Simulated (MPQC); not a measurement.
# A MPQC job on singlet CHF+

Wanted: a single-point energy of CHF+.

The calculation is run with MPQC 2.3.1.

## 1. The structure to begin with

CHF+ has 3 atoms, charge +1, and is taken as a singlet. As SMILES of the parent species, `[CH]F`. The shape is that of a GFN2-xTB optimisation. That shape belongs to the parent species and isn't relaxed for this state.

Bond lengths: C1–F2 1.316 Å, C1–H3 1.069 Å. Angles: F2–C1–H3 121.3°.

## 2. The run

mol.in reads:

```
% UKS/6-31++G**
method: UKS (xc = SVWN5)
memory: 1000000000
symmetry: auto
basis: 6-31++G**
multiplicity: 1
checkpoint: no
molecule:
  C     -0.128130    -0.359190    -0.106370
  F      0.969610    -0.011280     0.530170
  H     -0.841470     0.370470    -0.423800
charge: 1
```

On the command line:

```
$ mpqc mol.in > mol.out
```

The log of the run:

```text
mpqc: error: given multiplicity is not possible
```

Run time: 0.41 s. Hardware: 1 thread of Intel Xeon at 2.50GHz (Skylake/Cascade Lake), shared host.

## 3. Diagnosis

The input was rejected.

The log says `mpqc: error: given multiplicity is not possible`. Cause: charge and multiplicity as typed don't fit the electron count or the species meant. 
